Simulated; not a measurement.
Input file:

```yaml
crystal:
  periodic: [false, false, false]
  atoms:
    - {symbol: Cl, position_ang: [0.000000, 0.000000, 0.000000]}
    - {symbol: Mg, position_ang: [0.000000, 0.000000, 4.340074]}
basis:
  gaussian: {orbitals: "6-31G*"}
magnetization: {spin_polarized: false, initial_magnetization: 1}
correlation: {method: sc_nevpt2, electrons: all, active_space: {window: {electrons: 5, orbitals: 4}}}
scf: {lower_state_search: light}
```

```sh
$ dft run in.yaml --threads 1 --pin off --events-out ev --progress --plain --max-ram 2393MiB
```

(1) One thing in this input was set wrong on purpose, beside settings that are merely unusual. What is the gravest fault, and what does the program do?

Answers

(1) Coordinates in the wrong unit (values in bohr typed as Å, so distances are 1.89 times too long). How the run ends: converged.
```
301 factors; integrals over basis functions are off by at most 5.0e-4 eV
mean field evaluation 1: about -17931.1749 eV, gradient 1.8e1 eV
mean field evaluation 2: about -17931.1754 eV, gradient 1.8e1 eV
mean field evaluation 4: about -17932.2897 eV, gradient 9.3e0 eV
mean field evaluation 8: about -17932.7561 eV, gradient 4.6e-1 eV
mean field evaluation 16: about -17932.7575 eV, gradient 2.1e-6 eV
mean field evaluation 32: about -17933.3931 eV, gradient 1.1e-6 eV
mean field evaluation 64: about -17933.3929 eV, gradient 3.7e-2 eV
mean field evaluation 96: about -17933.3886 eV, gradient 9.9e-1 eV
mean field -17933.39313963 eV, -659.0400421908 hartree, gradient 1.6e-6 eV, S^2 0.750000; 8 other end points of the search recorded, 0 dependent functions left out
reference -17933.39313963 eV, -659.0400421908 hartree; 15, 14 occupied and 23, 24 virtual orbitals, 301 factors
state -17933.74744369 eV, -659.0530626250 hartree
state -17933.74744369 eV, -659.0530626250 hartree; corrected -17937.45148895 eV, -659.1891837776 hartree
Total energy: -17937.45148895 eV, -659.1891837776 hartree
```

The calculation behind this (2 atoms in its input) needed 1.9 s of wall time on one thread of Arm Neoverse V1. The host was shared with other jobs. The program was a development build.
